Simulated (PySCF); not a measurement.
# C4H5N (3-butenenitrile) at 6 levels

Aim: a comparison of 6 runs (HF/STO-3G, B3LYP/def2-SVP, M06-L/def2-SVP, PBE0/def2-SVP, r2SCAN/def2-SVP, revPBE/def2-SVP) of C4H5N (3-butenenitrile). The job is set up through a Python script.

The calculation is run with PySCF 2.14.0.

1 further run of the same task is left out (set aside as unsound or not needed).

## 1. Starting point

The species is C4H5N (10 atoms), meant as a singlet with charge 0. As SMILES, `C=CCC#N`. The C1–H6 distance was set to 1.411 Å, away from the relaxed value.

Bond lengths: C1–C2 1.322 Å, C2–C3 1.502 Å, C3–C4 1.453 Å, C4–N5 1.149 Å, C1–H7 1.083 Å, C2–H8 1.086 Å, C3–H9 1.096 Å, C3–H10 1.096 Å. Some angles: C1–C2–C3 125.6°, C2–C3–C4 113.9°, C3–C4–N5 179.2°, C1–C2–H8 120.3°, C3–C2–H8 114.1°, C2–C1–H7 120.8°, C2–C3–H9 110.1°, C2–C3–H10 110.1°, C4–C3–H9 108.3°, C4–C3–H10 108.3°. A long bond or contact: C1–H6 1.411 Å.

## 2. The energy at HF/STO-3G (run 1)

File job.py:

```python
from pyscf import gto, scf

mol = gto.M(
    atom='''
C       -1.145071      -0.931794      -0.510838
C       -0.346771      -0.980194       0.542262
C        0.704229       0.035206       0.890062
C        0.796329       1.133706      -0.056538
N        0.858629       1.995406      -0.814138
H       -1.078900       0.123300      -1.444900
H       -1.878271      -1.708994      -0.687238
H       -0.418271      -1.804694       1.246062
H        0.509129       0.453506       1.884162
H        1.686729      -0.446294       0.954362
''',
    spin=0,
    basis='sto-3g',
    max_memory=1860,
    charge=0,
    verbose=3,
)

hf = scf.RHF(mol)
hf.conv_tol = 1e-10
hf.kernel()
if not hf.converged:
    hf = hf.newton().run(hf.mo_coeff, hf.mo_occ)

energy = hf.e_tot
print('E(%s) = %.9f' % ('HF', energy))
```

Started as:

```console
$ OMP_NUM_THREADS=1 python job.py
```

What it wrote:

```text
converged SCF energy = -206.14280385702
E(HF) = -206.142803857
```

Run time: 0.91 s. Hardware: 1 thread of Intel Xeon at 2.70GHz, shared host; peak memory 0.1 GiB.

## 3. The energy at B3LYP/def2-SVP (run 2)

File calc.py:

```python
from pyscf import gto, dft

molecule = gto.M(
    atom='''
C     -2.163871    -1.760835    -0.965344
C     -0.655302    -1.852298     1.024727
C      1.330800     0.066530     1.681973
C      1.504844     2.142394    -0.106841
N      1.622574     3.770771    -1.538498
H     -2.038826     0.233003    -2.730465
H     -3.549418    -3.229531    -1.298692
H     -0.790418    -3.410377     2.354716
H      0.962114     0.857002     3.560550
H      3.187456    -0.843373     1.803483
''',
    spin=0,
    charge=0,
    unit='bohr',
    basis='def2-svp',
    max_memory=1860,
    verbose=3,
)

mf = dft.RKS(molecule, xc='b3lyp')
mf.grids.level = 5
mf.conv_tol = 1e-10
mf.kernel()
if not mf.converged:
    mf = mf.newton().run(mf.mo_coeff, mf.mo_occ)

e_tot = mf.e_tot
print('E = %.10f Eh' % e_tot)
```

Started as:

```console
$ OMP_NUM_THREADS=1 python calc.py
```

What it wrote:

```text
converged SCF energy = -209.950979181687
E = -209.9509791817 Eh
```

Run time: 25 s. Hardware: 1 thread of Intel Xeon at 2.70GHz, shared host; peak memory 0.48 GiB.

Runs 3 to 5 aren't shown in full; the table further down has their settings and results.

## 4. A single-point energy at revPBE/def2-SVP (run 6)

File calc.py:

```python
from pyscf import gto, dft

system = gto.M(
    atom='''
C     -1.145071    -0.931794    -0.510838
C     -0.346771    -0.980194     0.542262
C      0.704229     0.035206     0.890062
C      0.796329     1.133706    -0.056538
N      0.858629     1.995406    -0.814138
H     -1.078900     0.123300    -1.444900
H     -1.878271    -1.708994    -0.687238
H     -0.418271    -1.804694     1.246062
H      0.509129     0.453506     1.884162
H      1.686729    -0.446294     0.954362
''',
    verbose=3,
    basis='def2-svp',
    max_memory=1860,
    spin=0,
)

mf = dft.RKS(system, xc='revpbe')
mf.conv_tol = 1e-10
mf.grids.level = 5
mf.kernel()
if not mf.converged:
    mf = mf.newton().run(mf.mo_coeff, mf.mo_occ)

etot = mf.e_tot
print('E = %.10f Eh' % etot)
```

Started as:

```console
$ OMP_NUM_THREADS=1 python calc.py
```

What it wrote:

```text
converged SCF energy = -209.895272882762
E = -209.8952728828 Eh
```

Wall time 26 s (1 thread of Intel Xeon at 2.70GHz, shared host); peak memory 0.48 GiB.

## 5. Overview of the runs

```
run            level  integration grid  energy (Eh)  dipole moment (D)  HOMO energy (eV)  LUMO energy (eV)  wall time
  1        HF/STO-3G                 –  -206.142804               3.01             -8.99              8.34     0.91 s
  2   B3LYP/def2-SVP                 5  -209.950979               3.71             -7.79             -0.13       25 s
  3   M06-L/def2-SVP                 5  -209.920950               3.82             -7.10             -0.82       56 s
  4    PBE0/def2-SVP                 5  -209.693385               3.75             -8.06              0.06       40 s
  5  r2SCAN/def2-SVP                 5  -209.815704               3.80             -7.13             -0.83       66 s
  6  revPBE/def2-SVP                 5  -209.895273               3.64             -6.81             -0.93       26 s
```

## 6. Outcome

| quantity | value |
| --- | --- |
| run 6: total energy | -209.89527 Eh |
| run 6: dipole moment | 3.64 D |
| run 6: HOMO energy | -6.81 eV |
| run 6: LUMO energy | -0.93 eV |
| run 6: HOMO–LUMO gap | 5.88 eV |

In words: The dipole moment (its size) runs from 3.01 D (HF/STO-3G) to 3.82 D (M06-L/def2-SVP). The two ends differ in method and basis. The HOMO–LUMO gap runs from 5.88 eV (revPBE/def2-SVP) to 17.33 eV (HF/STO-3G). Totals of different functionals can't be ranked against each other. In run 1 the basis is minimal, so the values are rough. All runs together took 3.6 min, the longest 66 s.
